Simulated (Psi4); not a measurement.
# P3H3 (cyclo-(PH)3) at MP4(SDQ)/cc-pVDZ

Aim: the energy change on altering one bond length of P3H3 (cyclo-(PH)3) at MP4(SDQ)/cc-pVDZ, from 2 runs. 

The calculation is run with Psi4 1.11.

2 further runs of the same task are left out: 2 set aside as unsound or not needed.

### Step 1. The structure to begin with

P3H3 has 6 atoms, charge 0, and is taken as a singlet. The coordinates come from a GFN2-xTB relaxation.

Bond lengths: P1–P2 2.199 Å, P1–P3 2.168 Å, P2–P3 2.168 Å, P1–H4 1.401 Å, P2–H5 1.401 Å, P3–H6 1.401 Å. Angles: P1–P2–P3 59.5°, P2–P1–P3 59.5°, P1–P3–P2 60.9°, P1–P2–H5 97.4°, P3–P2–H5 94.1°, P2–P1–H4 97.4°, P3–P1–H4 94.1°, P1–P3–H6 93.9°, P2–P3–H6 93.9°.

### Step 2. The energy at MP4(SDQ)/cc-pVDZ

h3p3.xyz

```xyz
6
H3P3
P      1.079820    -0.436260     0.558450
P     -0.155940     1.281560    -0.039180
P     -0.438170    -0.654020    -0.974030
H      0.251790    -0.903660     1.587250
H     -1.185550     1.094390     0.892150
H      0.448060    -0.382020    -2.024650
```

h3p3.py

```python
import psi4

psi4.set_memory(1600000000)
psi4.set_num_threads(1)
psi4.core.set_output_file('run.log', False)

with open('h3p3.xyz') as f:
    atoms = ''.join(f.readlines()[2:])
geom = psi4.geometry('0 1\n' + atoms + '')

psi4.set_options({
    'basis': 'cc-pVDZ',
    'scf_type': 'pk',
    'freeze_core': True,
})

E, wfn = psi4.energy("mp4(sdq)", return_wfn=True)
print(f'mp4(sdq) energy: {E:.10f} Eh')
```

Launch:

```bash
python h3p3.py
```

run.log:

```text
[...]
  Running in c1 symmetry.
[...]
  Nuclear repulsion =  199.171741553215043
[...]
  Multiplicity = 1
[...]
  Nalpha       = 24
  Nbeta        = 24
[...]
    Number of basis functions: 69
[...]
   @RHF iter   1: -1023.92419248936233   -1.18269e-01   2.43632e-03 ADIIS/DIIS
[...]
   @RHF iter  11: -1023.95780200510421   -4.88853e-12   8.34326e-09 DIIS
[...]
    Orbital Energies [Eh]
    ---------------------
    Doubly Occupied:
       1A    -79.962053     2A    -79.962051     3A    -79.961733
       4A     -7.506032     5A     -7.505802     6A     -7.505797
       7A     -5.399505     8A     -5.399064     9A     -5.399024
      10A     -5.397898    11A     -5.397862    12A     -5.397671
      13A     -5.397616    14A     -5.397542    15A     -5.397437
      16A     -0.991734    17A     -0.757256    18A     -0.756786
      19A     -0.553292    20A     -0.507441    21A     -0.448515
      22A     -0.386476    23A     -0.367177    24A     -0.356402
[...]
  @RHF Final Energy: -1023.95780200510421
   => Energetics <=
    Nuclear Repulsion Energy =            199.1717415532150426
    One-Electron Energy =               -1814.0347486039229352
    Two-Electron Energy =                 590.9052050456036795
    Total Energy =                      -1023.9578020051042131
[...]
 Multipole Moments:
 ------------------------------------------------------------------------------------
     Multipole            Electronic (a.u.)      Nuclear  (a.u.)        Total (a.u.)
 ------------------------------------------------------------------------------------
 L = 1.  Multiply by 2.5417464519 to convert [e a0] to [Debye]
 Dipole X            :          0.7121834           -0.9101347           -0.1979512
 Dipole Y            :          0.2758922           -0.3584380           -0.0825458
 Dipole Z            :         -0.6802070            0.8521392            0.1719322
 Magnitude           :                                                    0.2748803
[...]
      * MP2 total energy:                  -1024.313312841912
[...]
      * MP3 total energy:                  -1024.352910704750
[...]
```

The script printed:

```text
mp4(sdq) energy: -1024.3577508837 Eh
```

Wall time 13 s (1 thread of Intel Xeon 6975P-C (Granite Rapids), shared host); peak memory 0.32 GiB.

### Step 3. The distorted shape at the same level

input.dat

```
memory 1600 mb

molecule {
  0 1
  P      1.491699    -0.361386     0.185886
  P      0.255939     1.356434    -0.411744
  P     -0.026291    -0.579146    -1.346594
  H      0.663669    -0.828786     1.214686
  H     -1.185550     1.094390     0.892150
  H      0.859939    -0.307146    -2.397214
}

set globals {
  basis       cc-pVDZ
  reference   rhf
  scf_type    pk
  freeze_core true
}

energy('mp4(sdq)')
print_variables()
```

Launch:

```bash
psi4 -i input.dat -o output.dat -n 1
```

output.dat:

```text
[...]
  Running in c1 symmetry.
[...]
  Nuclear repulsion =  196.825762789502477
[...]
  Multiplicity = 1
[...]
  Nalpha       = 24
  Nbeta        = 24
[...]
    Number of basis functions: 69
[...]
   @RHF iter   1: -1023.86102612655441   -2.96950e-01   2.43980e-03 ADIIS/DIIS
[...]
   @RHF iter  12: -1023.89888439955666   -7.04858e-12   7.99769e-09 DIIS
[...]
    Orbital Energies [Eh]
    ---------------------
    Doubly Occupied:
       1A    -79.997636     2A    -79.967752     3A    -79.967231
       4A     -7.534617     5A     -7.511883     6A     -7.511192
       7A     -5.427115     8A     -5.425852     9A     -5.425447
      10A     -5.405077    11A     -5.404506    12A     -5.403716
      13A     -5.403632    14A     -5.403116    15A     -5.402818
      16A     -0.991807    17A     -0.762307    18A     -0.721296
      19A     -0.535412    20A     -0.506475    21A     -0.415666
      22A     -0.388310    23A     -0.370361    24A     -0.358114
[...]
  @RHF Final Energy: -1023.89888439955666
   => Energetics <=
    Nuclear Repulsion Energy =            196.8257627895024768
    One-Electron Energy =               -1808.9666201007589734
    Two-Electron Energy =                 588.2419729116998042
    Total Energy =                      -1023.8988843995566640
[...]
 Multipole Moments:
 ------------------------------------------------------------------------------------
     Multipole            Electronic (a.u.)      Nuclear  (a.u.)        Total (a.u.)
 ------------------------------------------------------------------------------------
 L = 1.  Multiply by 2.5417464519 to convert [e a0] to [Debye]
 Dipole X            :          1.3943256           -1.2960328            0.0982928
 Dipole Y            :          0.2461536           -0.4285890           -0.1824354
 Dipole Z            :         -1.2621650            1.2012023           -0.0609626
 Magnitude           :                                                    0.2160107
[...]
      * MP2 total energy:                  -1024.260544092165
[...]
      * MP3 total energy:                  -1024.301107427025
[...]
```

It took 13 s on 1 thread of Intel Xeon 6975P-C (Granite Rapids), shared host; peak memory 0.32 GiB.

### Step 4. Results

At MP4(SDQ)/cc-pVDZ, 15 core orbitals frozen:

| quantity | value |
| --- | --- |
| first shape: total energy | -1024.35775 Eh |
| first shape: HOMO energy (Hartree–Fock orbitals) | -9.70 eV |
| first shape: LUMO energy (Hartree–Fock orbitals) | 2.98 eV |
| first shape: HOMO–LUMO gap (Hartree–Fock orbitals) | 12.68 eV |
| first shape: correlation energy (15 core orbitals frozen) | -399.9 mEh |
| distorted shape: total energy | -1024.30763 Eh |
| distorted shape: HOMO energy (Hartree–Fock orbitals) | -9.74 eV |
| distorted shape: LUMO energy (Hartree–Fock orbitals) | 1.51 eV |
| distorted shape: HOMO–LUMO gap (Hartree–Fock orbitals) | 11.25 eV |
| distorted shape: correlation energy (15 core orbitals frozen) | -408.7 mEh |
| energy change with the P2–H5 bond stretched from 1.401 to 1.961 Å | 1.364 eV |

**Reading.** With the P2–H5 bond stretched from 1.401 to 1.961 Å the energy rises by 1.36 eV (132 kJ/mol). The first shape isn't relaxed at this level, so the change isn't measured from a minimum.
